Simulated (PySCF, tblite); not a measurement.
# C2H5NO: deprotonation, part 3 of 3

tblite 0.8.0 and PySCF 2.14.0. Atoms count from 0.

### 25 Single point (C2H4NO−, [CH2-]NC=O, multiplicity 1): wB97X-D3(BJ)/ma-def2-TZVP in dichloromethane

Geometry: PBE0-D3(BJ)/ma-def2-SVP.

The job: settings as JSON, then the geometry in Å.

```
{"job": {"kind": "sp", "xc": "wB97X", "basis": "ma-def2-TZVP", "d3": "d3bj", "grid": 2, "solvent": "dichloromethane"}, "charge": -1, "multiplicity": 1}
C     -1.167726     0.016210    -0.471625
N      0.258386    -0.184734    -0.529684
C      1.135131    -0.412377     0.453033
O      0.930170    -0.365048     1.674723
H     -1.425743     0.932084    -1.042656
H     -1.454733     0.153463     0.582186
H      0.638320    -0.372921    -1.450088
H      2.143702    -0.697947     0.047623
```

Log:

```text
final grid: 66104 points
cycle   1  E = -208.7950504754  dE = -3.768e-03  |g| = 4.375e-02  |ddm| = 4.327e-01
cycle   2  E = -208.7954501674  dE = -3.997e-04  |g| = 4.056e-02  |ddm| = 1.311e-01
cycle   3  E = -208.7957751401  dE = -3.250e-04  |g| = 7.960e-03  |ddm| = 3.766e-02
cycle   4  E = -208.7958106895  dE = -3.555e-05  |g| = 4.824e-03  |ddm| = 3.554e-02
cycle   5  E = -208.7958212642  dE = -1.057e-05  |g| = 1.262e-03  |ddm| = 1.768e-02
cycle   6  E = -208.7958224256  dE = -1.161e-06  |g| = 6.039e-04  |ddm| = 4.386e-03
cycle   7  E = -208.7958228151  dE = -3.895e-07  |g| = 2.198e-04  |ddm| = 2.542e-03
cycle   8  E = -208.7958229230  dE = -1.079e-07  |g| = 9.839e-05  |ddm| = 1.584e-03
cycle   9  E = -208.7958229364  dE = -1.339e-08  |g| = 3.950e-05  |ddm| = 6.777e-04
cycle  10  E = -208.7958229388  dE = -2.465e-09  |g| = 1.627e-05  |ddm| = 3.764e-04
converged SCF energy = -208.7958229388
```

Run time: 5 s. Hardware: 1 thread of Arm Neoverse V1, shared host; peak memory 0.62 GiB.

### 26 Geometry optimisation with GFN2-xTB

This step treats C2H4NO−, `CN[C-]=O`.

The job: settings as JSON, then the geometry in Å.

```
{"job": {"kind": "relax", "xc": "GFN2-xTB", "basis": "xTB"}, "charge": -1, "multiplicity": 1}
C     -1.090900    -0.006500     0.115500
N      0.206600    -0.454700    -0.231400
C      1.347500     0.285300    -0.042400
O      1.350100     1.440900     0.360800
H     -1.022300     1.021100     0.513200
H     -1.581900    -0.628000     0.890500
H     -1.762000     0.014500    -0.775300
H      0.349600    -1.389800    -0.569100
```

Log:

```text
step      E/eV     max force
  0    -364.25906    6.138
  1    -364.51177    3.059
  2    -364.64581    1.422
  3    -364.69788    0.622
  4    -364.70762    0.304
  5    -364.71329    0.202
  6    -364.71548    0.203
  7    -364.71728    0.104
  8    -364.71799    0.077
  9    -364.71848    0.081
 10    -364.71895    0.088
 11    -364.71961    0.085
 12    -364.72033    0.085
 13    -364.72101    0.077
 14    -364.72160    0.083
 15    -364.72207    0.068
 16    -364.72246    0.071
 17    -364.72276    0.056
 18    -364.72297    0.040
 19    -364.72310    0.035
 20    -364.72316    0.021
 21    -364.72320    0.021
 22    -364.72323    0.021
 23    -364.72326    0.015
 24    -364.72328    0.009
```

Along the way:

| step | energy from step 0 (eV) | largest force (eV/Å) |
| --- | --- | --- |
| 0 | 0.0000 | 6.1377 |
| 1 | -0.2527 | 3.0592 |
| 2 | -0.3868 | 1.4220 |
| 3 | -0.4388 | 0.6224 |
| 4 | -0.4486 | 0.3041 |
| 5 | -0.4542 | 0.2019 |
| 6 | -0.4564 | 0.2032 |
| 7 | -0.4582 | 0.1041 |
| 8 | -0.4589 | 0.0773 |
| 9 | -0.4594 | 0.0814 |
| 10 | -0.4599 | 0.0884 |
| 11 | -0.4606 | 0.0854 |
| 12 | -0.4613 | 0.0847 |
| 13 | -0.4620 | 0.0766 |
| 14 | -0.4625 | 0.0833 |
| 15 | -0.4630 | 0.0680 |
| 16 | -0.4634 | 0.0710 |
| 17 | -0.4637 | 0.0559 |
| 18 | -0.4639 | 0.0399 |
| 19 | -0.4640 | 0.0354 |
| 20 | -0.4641 | 0.0206 |
| 21 | -0.4641 | 0.0210 |
| 22 | -0.4642 | 0.0205 |
| 23 | -0.4642 | 0.0153 |
| 24 | -0.4642 | 0.0095 |

Distances of close pairs at the start and the end, largest changes first:

| bond | before (Å) | after (Å) | change (Å) |
| --- | --- | --- | --- |
| N1–C2 | 1.373 | 1.462 | +0.089 |
| C2–O3 | 1.224 | 1.269 | +0.045 |
| C0–N1 | 1.416 | 1.437 | +0.021 |
| N1–H7 | 1.004 | 1.013 | +0.009 |
| C0–H4 | 1.104 | 1.096 | -0.008 |
| C0–H6 | 1.116 | 1.108 | -0.007 |
| C0–H5 | 1.108 | 1.108 | +0.000 |

The end geometry stands in the next job.

### 27 Infrared spectrum with GFN2-xTB

The job: settings as JSON, then the geometry in Å.

```
{"job": {"kind": "ir", "xc": "GFN2-xTB", "basis": "xTB"}, "charge": -1, "multiplicity": 1}
C     -1.097230    -0.012768     0.108295
N      0.225635    -0.469490    -0.218343
C      1.460463     0.299262    -0.067298
O      1.228524     1.457111     0.397083
H     -0.940277     1.005231     0.482736
H     -1.594651    -0.611025     0.897496
H     -1.782758     0.029108    -0.761663
H      0.297030    -1.414618    -0.576626
```

Log:

```text
mode    cm-1     km/mol
  1      64.8     30.43
  2     232.9      6.21
  3     250.7     10.46
  4     434.1     32.73
  5     670.1     29.91
  6     755.7    276.30
  7     980.6      1.12
  8    1051.6     96.71
  9    1079.1      6.70
 10    1331.2      9.77
 11    1349.3     10.11
 12    1473.9      0.03
 13    1496.9    294.69
 14    1514.6     23.53
 15    2689.6    252.57
 16    2759.5    268.27
 17    2914.6     31.88
 18    3341.4    123.94
ZPE 145.889  H(298)-E 162.176  G(298)-E 74.041 kJ/mol  S 295.61 J/(mol K)
```

The strongest bands and the atoms that carry them (share of the mass-weighted mode):

| cm⁻¹ | km/mol | atoms |
| --- | --- | --- |
| 434 | 32.7 | H7 60 %, C2 22 % |
| 756 | 276.3 | C2 73 % |
| 1052 | 96.7 | N1 29 %, H4 23 %, C0 17 %, H7 13 % |
| 1497 | 294.7 | C2 57 %, O3 37 % |
| 2690 | 252.6 | H6 47 %, H5 44 % |
| 2760 | 268.3 | H5 49 %, H6 47 % |
| 2915 | 31.9 | H4 93 % |
| 3341 | 123.9 | H7 94 % |

### 28 Relaxing the molecule at PBE0-D3(BJ)/ma-def2-SVP

This step treats C₂H₄NO−, `CN[C-]=O`.

Settings changed since step 27:

```diff
@@ -1,2 +1,2 @@
-{"job": {"kind": "ir", "xc": "GFN2-xTB", "basis": "xTB"}, "charge": -1, "multiplicity": 1}
+{"job": {"xc": "PBE0", "basis": "ma-def2-SVP", "d3": "d3bj", "grid": 1, "kind": "geom"}, "charge": -1, "multiplicity": 1}
 C     -1.097230    -0.012768     0.108295
```

Log:

```text
step   0  E = -208.18151300  max force = 0.028548
step   1  E = -208.18151929  max force = 0.012494
step   2  E = -208.18318384  max force = 0.005128
step   3  E = -208.18357548  max force = 0.002837
step   4  E = -208.18364323  max force = 0.001930
step   5  E = -208.18365126  max force = 0.000756
step   6  E = -208.18365637  max force = 0.000284
optimisation converged
```

It took 13 s on 1 thread of Arm Neoverse V1, shared host.

Relaxation path:

| step | energy from step 0 (eV) | largest force component (eV/Å) |
| --- | --- | --- |
| 0 | 0.0000 | 1.4680 |
| 1 | -0.0002 | 0.6425 |
| 2 | -0.0455 | 0.2637 |
| 3 | -0.0561 | 0.1459 |
| 4 | -0.0580 | 0.0992 |
| 5 | -0.0582 | 0.0389 |
| 6 | -0.0583 | 0.0146 |

Close pairs (by a distance rule), those that changed most:

| bond | before (Å) | after (Å) | change (Å) |
| --- | --- | --- | --- |
| N1–C2 | 1.462 | 1.425 | -0.038 |
| C2–O3 | 1.269 | 1.243 | -0.026 |
| C0–H4 | 1.096 | 1.104 | +0.008 |
| N1–H7 | 1.013 | 1.010 | -0.004 |
| C0–N1 | 1.437 | 1.440 | +0.003 |
| C0–H5 | 1.108 | 1.110 | +0.001 |
| C0–H6 | 1.108 | 1.110 | +0.001 |

The next job starts from the end point, and lists it.

| at the end point | value |
| --- | --- |
| point group (found at 0.08 Å tolerance) | Cs |
| rotational constants (GHz, main isotopes) | 20.489, 6.450, 5.064 |

### 29 Harmonic vibrations (C2H4NO−, CN[C-]=O, multiplicity 1): PBE0-D3(BJ)/ma-def2-SVP

The job: settings as JSON, then the geometry in Å.

```
{"job": {"xc": "PBE0", "basis": "ma-def2-SVP", "d3": "d3bj", "grid": 2, "kind": "hessian"}, "charge": -1, "multiplicity": 1}
C     -1.092425     0.103821     0.152594
N      0.140239    -0.533914    -0.231907
C      1.434820     0.056185    -0.156620
O      1.436620     1.219854     0.280722
H     -0.807552     1.110424     0.506452
H     -1.623306    -0.415934     0.976821
H     -1.812021     0.222293    -0.683874
H      0.120143    -1.480597    -0.582280
```

Log:

```text
coarse grid: 6800 points
cycle   1  E = -207.9896507091  dE =  4.024e-01  |g| = 8.002e-01  |ddm| = 3.129e+00
cycle   2  E = -206.0817399043  dE =  1.908e+00  |g| = 2.440e+00  |ddm| = 4.748e+01
cycle   3  E = -208.1335606448  dE = -2.052e+00  |g| = 2.404e-01  |ddm| = 4.709e+01
cycle   4  E = -208.1449232474  dE = -1.136e-02  |g| = 1.717e-01  |ddm| = 1.846e+00
cycle   5  E = -208.1518198535  dE = -6.897e-03  |g| = 3.755e-02  |ddm| = 3.223e-01
cycle   6  E = -208.1520852538  dE = -2.654e-04  |g| = 1.548e-02  |ddm| = 9.084e-02
cycle   7  E = -208.1521328796  dE = -4.763e-05  |g| = 3.780e-03  |ddm| = 4.419e-02
cycle   8  E = -208.1521364232  dE = -3.544e-06  |g| = 1.507e-03  |ddm| = 2.023e-02
final grid: 66104 points
cycle   9  E = -208.1836468374  dE =  6.871e-06  |g| = 1.260e-02  |ddm| = 4.183e-02
cycle  10  E = -208.1835430306  dE =  1.038e-04  |g| = 2.597e-02  |ddm| = 5.452e-02
cycle  11  E = -208.1836786712  dE = -1.356e-04  |g| = 1.716e-03  |ddm| = 5.258e-02
cycle  12  E = -208.1836794285  dE = -7.573e-07  |g| = 1.491e-04  |ddm| = 1.116e-02
cycle  13  E = -208.1836794329  dE = -4.482e-09  |g| = 8.540e-05  |ddm| = 1.706e-03
cycle  14  E = -208.1836794349  dE = -1.983e-09  |g| = 1.173e-05  |ddm| = 4.564e-04
cycle  15  E = -208.1836794350  dE = -6.139e-11  |g| = 3.265e-06  |ddm| = 2.459e-04
converged SCF energy = -208.1836794350

mode    cm-1
  1      76.6
  2     186.8
  3     310.6
  4     547.5
  5     748.7
  6     863.1
  7    1085.9
  8    1103.1
  9    1119.4
 10    1353.4
 11    1387.8
 12    1460.1
 13    1475.8
 14    1596.1
 15    2957.4
 16    3003.2
 17    3093.6
 18    3693.5
ZPE 155.889  H(298)-E 171.640  G(298)-E 84.323 kJ/mol  S 292.86 J/(mol K)
```

Wall time 58 s (1 thread of Arm Neoverse V1, shared host); peak memory 1.4 GiB.

Zero-point energy 155.89 kJ/mol (xTB gave 145.89).

### 30 Single point (C₂H₄NO−, CN[C-]=O, multiplicity 1): wB97X-D3(BJ)/ma-def2-TZVP

Geometry: PBE0-D3(BJ)/ma-def2-SVP.

Settings changed since step 29:

```diff
@@ -1,2 +1,2 @@
-{"job": {"xc": "PBE0", "basis": "ma-def2-SVP", "d3": "d3bj", "grid": 2, "kind": "hessian"}, "charge": -1, "multiplicity": 1}
+{"job": {"kind": "sp", "xc": "wB97X", "basis": "ma-def2-TZVP", "d3": "d3bj", "grid": 2}, "charge": -1, "multiplicity": 1}
 C     -1.092425     0.103821     0.152594
```

Log:

```text
coarse grid: 6800 points
cycle   1  E = -208.5474515160  dE =  4.485e-01  |g| = 8.631e-01  |ddm| = 2.089e+00
cycle   2  E = -208.0217147340  dE =  5.257e-01  |g| = 1.746e+00  |ddm| = 5.281e+01
cycle   3  E = -208.7137009392  dE = -6.920e-01  |g| = 1.206e-01  |ddm| = 5.096e+01
cycle   4  E = -208.7190438548  dE = -5.343e-03  |g| = 5.609e-02  |ddm| = 6.959e-01
cycle   5  E = -208.7199073062  dE = -8.635e-04  |g| = 2.069e-02  |ddm| = 4.308e-01
cycle   6  E = -208.7201370691  dE = -2.298e-04  |g| = 7.623e-03  |ddm| = 3.260e-01
cycle   7  E = -208.7201869389  dE = -4.987e-05  |g| = 2.589e-03  |ddm| = 1.691e-01
cycle   8  E = -208.7201971489  dE = -1.021e-05  |g| = 1.134e-03  |ddm| = 8.832e-02
cycle   9  E = -208.7201984863  dE = -1.337e-06  |g| = 3.742e-04  |ddm| = 2.294e-02
final grid: 66104 points
cycle  10  E = -208.7125953794  dE = -2.794e-05  |g| = 4.155e-03  |ddm| = 2.832e-02
cycle  11  E = -208.7125940951  dE =  1.284e-06  |g| = 5.095e-03  |ddm| = 6.625e-03
cycle  12  E = -208.7125984680  dE = -4.373e-06  |g| = 5.324e-04  |ddm| = 4.989e-03
cycle  13  E = -208.7125985484  dE = -8.039e-08  |g| = 2.096e-04  |ddm| = 2.021e-03
cycle  14  E = -208.7125985712  dE = -2.277e-08  |g| = 5.190e-05  |ddm| = 1.554e-03
cycle  15  E = -208.7125985775  dE = -6.330e-09  |g| = 3.304e-05  |ddm| = 1.486e-03
converged SCF energy = -208.7125985775
```

Run time: 4.5 s. Hardware: 1 thread of Arm Neoverse V1, shared host; peak memory 0.6 GiB.

### 31 Single point (C2H4NO radical): wB97X-D3(BJ)/ma-def2-TZVP

Geometry: PBE0-D3(BJ)/ma-def2-SVP, that of another charge or spin state.

Settings changed since step 30:

```diff
@@ -1,2 +1,2 @@
-{"job": {"kind": "sp", "xc": "wB97X", "basis": "ma-def2-TZVP", "d3": "d3bj", "grid": 2}, "charge": -1, "multiplicity": 1}
+{"job": {"kind": "sp", "xc": "wB97X", "basis": "ma-def2-TZVP", "d3": "d3bj", "grid": 2}, "charge": 0, "multiplicity": 2}
 C     -1.092425     0.103821     0.152594
```

Log:

```text
final grid: 66104 points
cycle   1  E = -208.6578112146  dE = -4.251e-02  |g| = 2.140e-01  |ddm| = 8.847e-01
cycle   2  E = -208.6648740887  dE = -7.063e-03  |g| = 1.764e-01  |ddm| = 2.190e-01
cycle   3  E = -208.6750040808  dE = -1.013e-02  |g| = 5.355e-02  |ddm| = 1.137e-01
cycle   4  E = -208.6760870348  dE = -1.083e-03  |g| = 6.798e-03  |ddm| = 2.841e-02
cycle   5  E = -208.6761502743  dE = -6.324e-05  |g| = 3.196e-03  |ddm| = 1.843e-02
cycle   6  E = -208.6761610221  dE = -1.075e-05  |g| = 1.286e-03  |ddm| = 6.345e-03
cycle   7  E = -208.6761626593  dE = -1.637e-06  |g| = 5.200e-04  |ddm| = 1.823e-03
cycle   8  E = -208.6761630606  dE = -4.013e-07  |g| = 2.549e-04  |ddm| = 8.539e-04
cycle   9  E = -208.6761632168  dE = -1.562e-07  |g| = 1.322e-04  |ddm| = 5.295e-04
cycle  10  E = -208.6761632758  dE = -5.896e-08  |g| = 6.311e-05  |ddm| = 3.489e-04
cycle  11  E = -208.6761632938  dE = -1.806e-08  |g| = 2.026e-05  |ddm| = 2.690e-04
cycle  12  E = -208.6761632950  dE = -1.221e-09  |g| = 1.206e-05  |ddm| = 6.068e-05
converged SCF energy = -208.6761632950
```

Run time: 9.2 s. Hardware: 1 thread of Arm Neoverse V1, shared host; peak memory 0.61 GiB.

### 32 Single point (C₂H₄NO−, CN[C-]=O, multiplicity 1): wB97X-D3(BJ)/ma-def2-TZVP in tetrahydrofuran

Geometry: PBE0-D3(BJ)/ma-def2-SVP.

Settings changed since step 31:

```diff
@@ -1,2 +1,2 @@
-{"job": {"kind": "sp", "xc": "wB97X", "basis": "ma-def2-TZVP", "d3": "d3bj", "grid": 2}, "charge": 0, "multiplicity": 2}
+{"job": {"kind": "sp", "xc": "wB97X", "basis": "ma-def2-TZVP", "d3": "d3bj", "grid": 2, "solvent": "tetrahydrofuran"}, "charge": -1, "multiplicity": 1}
 C     -1.092425     0.103821     0.152594
```

Log:

```text
final grid: 66104 points
cycle   1  E = -208.8066839674  dE = -4.468e-03  |g| = 4.388e-02  |ddm| = 1.031e+00
cycle   2  E = -208.8072483022  dE = -5.643e-04  |g| = 3.515e-02  |ddm| = 2.654e-01
cycle   3  E = -208.8075189729  dE = -2.707e-04  |g| = 1.025e-02  |ddm| = 8.493e-02
cycle   4  E = -208.8075634077  dE = -4.443e-05  |g| = 5.247e-03  |ddm| = 7.267e-02
cycle   5  E = -208.8075773031  dE = -1.390e-05  |g| = 7.806e-04  |ddm| = 4.773e-02
cycle   6  E = -208.8075778766  dE = -5.734e-07  |g| = 3.086e-04  |ddm| = 8.526e-03
cycle   7  E = -208.8075779578  dE = -8.122e-08  |g| = 1.167e-04  |ddm| = 2.273e-03
cycle   8  E = -208.8075779701  dE = -1.233e-08  |g| = 3.374e-05  |ddm| = 8.495e-04
cycle   9  E = -208.8075779710  dE = -9.046e-10  |g| = 2.038e-05  |ddm| = 1.697e-04
converged SCF energy = -208.8075779710
```

It took 4.8 s on 1 thread of Arm Neoverse V1, shared host; peak memory 0.63 GiB.

### 33 Single point (C2H4NO−, CN[C-]=O, multiplicity 1): wB97X-D3(BJ)/ma-def2-TZVP in dichloromethane

Geometry: PBE0-D3(BJ)/ma-def2-SVP.

Settings changed since step 32:

```diff
@@ -1,2 +1,2 @@
-{"job": {"kind": "sp", "xc": "wB97X", "basis": "ma-def2-TZVP", "d3": "d3bj", "grid": 2, "solvent": "tetrahydrofuran"}, "charge": -1, "multiplicity": 1}
+{"job": {"kind": "sp", "xc": "wB97X", "basis": "ma-def2-TZVP", "d3": "d3bj", "grid": 2, "solvent": "dichloromethane"}, "charge": -1, "multiplicity": 1}
 C     -1.092425     0.103821     0.152594
```

Log:

```text
final grid: 66104 points
cycle   1  E = -208.8094285622  dE = -4.759e-03  |g| = 4.510e-02  |ddm| = 1.049e+00
cycle   2  E = -208.8100368574  dE = -6.083e-04  |g| = 3.598e-02  |ddm| = 2.704e-01
cycle   3  E = -208.8103217530  dE = -2.849e-04  |g| = 1.063e-02  |ddm| = 8.563e-02
cycle   4  E = -208.8103699632  dE = -4.821e-05  |g| = 5.447e-03  |ddm| = 7.404e-02
cycle   5  E = -208.8103848079  dE = -1.484e-05  |g| = 8.050e-04  |ddm| = 4.785e-02
cycle   6  E = -208.8103853970  dE = -5.891e-07  |g| = 3.158e-04  |ddm| = 8.351e-03
cycle   7  E = -208.8103854787  dE = -8.168e-08  |g| = 1.179e-04  |ddm| = 2.253e-03
cycle   8  E = -208.8103854907  dE = -1.204e-08  |g| = 3.431e-05  |ddm| = 8.449e-04
cycle   9  E = -208.8103854916  dE = -8.631e-10  |g| = 2.022e-05  |ddm| = 1.692e-04
converged SCF energy = -208.8103854916
```

Run time: 4.6 s. Hardware: 1 thread of Arm Neoverse V1, shared host; peak memory 0.63 GiB.

### 34 Deprotonation: wB97X-D3(BJ)/ma-def2-TZVP

This step combines the energies above: geometries from PBE0-D3(BJ)/ma-def2-SVP, zero-point and thermal terms from PBE0-D3(BJ)/ma-def2-SVP.

The job: settings as JSON, then the geometry in Å.

```
{"job": {"kind": "ac", "geom": {"xc": "PBE0", "basis": "ma-def2-SVP", "d3": "d3bj", "grid": 1}, "hess": 1, "level": {"xc": "wB97X", "basis": "ma-def2-TZVP", "d3": "d3bj", "solvents": ["tetrahydrofuran", "dichloromethane"]}}, "charge": 0, "multiplicity": 1}
C     -1.107113    -0.000432     0.120739
N      0.217323    -0.463312    -0.208417
C      1.330042     0.292873    -0.045638
O      1.352634     1.426325     0.381430
H     -1.019104     1.024956     0.501855
H     -1.570917    -0.626263     0.899326
H     -1.762429     0.008660    -0.764328
H      0.338186    -1.398821    -0.574157
H      2.254882    -0.248563    -0.354481
```

Output (the driver's rows laid out field by field):

```text
deprotonation site by site, wB97X-D3(BJ)/ma-def2-TZVP // PBE0-D3(BJ)/ma-def2-SVP

row 1
  formula                 C2H4NO
  charge                  -1
  multiplicity            1
  smiles                  C/N=C\[O-]
  kept                    yes
  pieces                  1
  point_group             C1
  atom                    1
  element                 N
  faults                  imaginary_mode
  electronic              1558.62
  enthalpy                1525.63
  free_energy             1495.89
  solution                tetrahydrofuran 1291.95, dichloromethane 1286.62
  share_gas               1.0
  share_solution          tetrahydrofuran 1.0, dichloromethane 1.0

row 2
  formula                 C2H4NO
  charge                  -1
  multiplicity            1
  smiles                  [CH2-]NC=O
  kept                    yes
  pieces                  1
  point_group             C1
  atom                    0
  element                 C
  electronic              1720.76
  enthalpy                1686.25
  free_energy             1656.41
  solution                tetrahydrofuran 1445.6, dichloromethane 1439.62
  vertical_detachment_ev  0.774
  share_gas               7.553e-29
  share_solution          tetrahydrofuran 1.207e-27, dichloromethane 1.569e-27

row 3
  formula                 C2H4NO
  charge                  -1
  multiplicity            1
  smiles                  CN[C-]=O
  kept                    yes
  pieces                  1
  point_group             Cs
  atom                    2
  element                 C
  electronic              1692.48
  enthalpy                1658.74
  free_energy             1625.75
  solution                tetrahydrofuran 1405.18, dichloromethane 1399.0
  vertical_detachment_ev  0.991
  share_gas               1.776e-23
  share_solution          tetrahydrofuran 1.455e-20, dichloromethane 2.051e-20
```

Run time: 7.3 min. Hardware: 1 thread of Arm Neoverse V1, shared host; peak memory 0.63 GiB.

Energy needed to remove a proton (kJ/mol, gas phase, 298 K for the thermal columns):

| site | product | electronic | enthalpy | free energy |
| --- | --- | --- | --- | --- |
| N1 | C/N=C\[O-] | 1558.6 | 1525.6 | 1495.9 |
| C0 | [CH2-]NC=O | 1720.8 | 1686.2 | 1656.4 |
| C2 | CN[C-]=O | 1692.5 | 1658.7 | 1625.8 |

Free energies in a continuum (kJ/mol, same sign; the bare proton is left unsolvated, so these are no solution acidities or basicities): dichloromethane: N1 1286.6, C0 1439.6, C2 1399.0; tetrahydrofuran: N1 1292.0, C0 1445.6, C2 1405.2.

The driver flags rows whose values are rough: an imaginary mode (N1).

### 35 Summary of results

What follows sums up all 3 parts.

| quantity | value |
| --- | --- |
| strongest single infrared mode (GFN2-xTB) | 1775 cm⁻¹, 575 km/mol |
| zero-point energy (GFN2-xTB) | 44.9 kcal/mol |
| point group | Cs |
| rotational constants (main isotopes) | 20.10, 6.13, 4.85 GHz |
| ΔH of deprotonation, N1 (wB97X-D3(BJ)/ma-def2-TZVP) | 1525.6 kJ/mol |
| ΔH of deprotonation, C0 (wB97X-D3(BJ)/ma-def2-TZVP) | 1686.2 kJ/mol |
| ΔH of deprotonation, C2 (wB97X-D3(BJ)/ma-def2-TZVP) | 1658.7 kJ/mol |

**Reading.** No mode is imaginary among the 21: a minimum at this level. The strongest single mode, at 1775 cm⁻¹, moves mainly C2 and O3. GFN2-xTB is a fitted tight-binding method: band positions and strengths are rough. Its intensities can rank the bands wrongly. Over 5 steps the energy fell by 0.019 eV; of the close pairs, C0–H6 changed most, 1.091 to 1.101 Å (PBE0/ma-def2-SVP). At wB97X-D3(BJ)/ma-def2-TZVP the ΔH of deprotonation runs from 1525.6 kJ/mol (N1) to 1686.2 kJ/mol (C0). The driver flags rows whose values are rough: an imaginary mode (N1).
